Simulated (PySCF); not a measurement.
Level of theory: delta-SCF UKS SCAN, pcX-2 on the ionised atom, pcseg-1 elsewhere, spin-free X2C in PySCF. Geometries: GFN2-xTB; isolated species, one conformer each. Values against the vacuum level.

Task: Rank by computed C 1s binding energy, lowest first.
A. C5 in `[CH:1]#[C:2][C@H:3]1[C@H:4]2[CH2:5][C@@H:6]12`
B. C2 in `[H]/[N:4]=[CH:3]/[C@H:2]([CH3:1])[CH:5]=[O:6]`
C. Carbon in `c1ccccc1`
D. C3 in `[CH2:1]=[CH:2][C:3](=[O:4])[NH:5][CH3:6]`
E. C5 in `[CH3:1][O:2][C@@H:3]([CH3:4])[C:5]#[N:6]`

Result: C (290.21 eV), A (290.94 eV), B (291.23 eV), E (292.26 eV), D (293.43 eV).

The highest is bonded to O (double bond), N and C, the lowest to 2 C (aromatic in the SMILES) and H; the range is 3.22 eV.

Task: Rank by computed N 1s binding energy, lowest first.
A. Nitrogen in `[H]/N=C/[C@H](C)C=O`
B. Nitrogen in `CO[C@@H](C)C#N`
C. Nitrogen in `[H]/N=C(\C=C)OC`
D. Nitrogen in `O=C1CCCN1`

Result: C (403.78 eV), A (404.75 eV), B (405.22 eV), D (405.71 eV).

From the lowest up, the atoms are bonded to: C (double bond) and H (403.78); C (double bond) and H (404.75); C (triple bond) (405.22); 2 C and H (405.71).

Task: Rank by computed O 1s binding energy, lowest first.
A. Oxygen in `C=CC(=O)NC`
B. Oxygen in `C(=O)[C@H](/C=N/[H])C`
C. Oxygen in `[H]/N=C(\C=C)OC`

Result: A (536.55 eV), B (538.32 eV), C (539.06 eV).

From the lowest up, the atoms are bonded to: C (double bond) (536.55); C (double bond) (538.32); 2 C (539.06).

Run times: 7 timed runs behind this (inputs of 12 to 13 atoms) took 11 to 85 s of wall time each (median 48 s), on one thread of Arm Neoverse V1 or Intel Xeon Platinum 8375C (where recorded). Some hosts were shared with other jobs, which can slow a run.
